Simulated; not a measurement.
**Relaxing Sc₂Pt**

All numbers below come from DFT PBE, scalar-relativistic, plane waves, PAW. Cutoff 420 eV, Γ-centred k mesh, Gaussian smearing, no spin polarisation in the final step.

The start puts Sc₂Pt on the cubic Laves (C15) structure type (Fd-3m, No. 227), with Pt in place of Mg, Sc in place of Cu, at a guessed volume.

```
CELL_PARAMETERS angstrom
0.00000 3.93779 3.93779
3.93779 0.00000 3.93779
3.93779 3.93779 0.00000
ATOMIC_POSITIONS crystal
Sc 0.62500 0.62500 0.62500
Sc 0.12500 0.62500 0.62500
Sc 0.62500 0.62500 0.12500
Sc 0.62500 0.12500 0.62500
Pt 0.00000 0.00000 0.00000
Pt 0.25000 0.25000 0.25000
```

Steps on the 4×4×4 mesh (6 atoms). 4 of 4 steps are shown, and the free energy counts from the last. Trial steps that were taken back and renewals of the plane-wave basis can be among the rows.

```
step  ΔF (meV/atom) V (Å³/atom) P (GPa)
   1           27.6        20.35    -5.18
   2            2.0        18.34     1.95
   3           -0.4        18.85    -0.31
   4            0.0        18.85    -0.31
```

A final relaxation ran on a 8×8×8 mesh. The relaxed crystal, Fd-3m (No. 227):

Space group Fd-3m:1 (No. 227). a = 7.671 Å, b = 7.671 Å, c = 7.671 Å, α = 90.00°, β = 90.00°, γ = 90.00°
| atom | site | symmetry | x | y | z |
| --- | --- | --- | --- | --- | --- |
| Sc | 16c | .-3m | 0.1250 | 0.1250 | 0.1250 |
| Pt | 8b | -43m | 0.0000 | 0.0000 | 0.5000 |

* Volume per atom: 18.81 Å³
* Density: 8.39 g/cm³
* Energy over the elements: -0.05 eV/atom
* Gap on the 8×8×8 mesh: 0 eV (a metal)

The zero of energy is the elements' standard structures at the same level; no fitted shifts are applied.

The final run used a 8×8×8 mesh on its 6-atom cell and 0.10 eV smearing. The k mesh leaves about 4 meV/atom of noise in metals. Spin–orbit coupling is left out.

A structure relaxed within its symmetry needn't be a true minimum.

Cost: 3 runs of about 0.87 core-minutes in all, on Arm Neoverse V2 (shared hosts).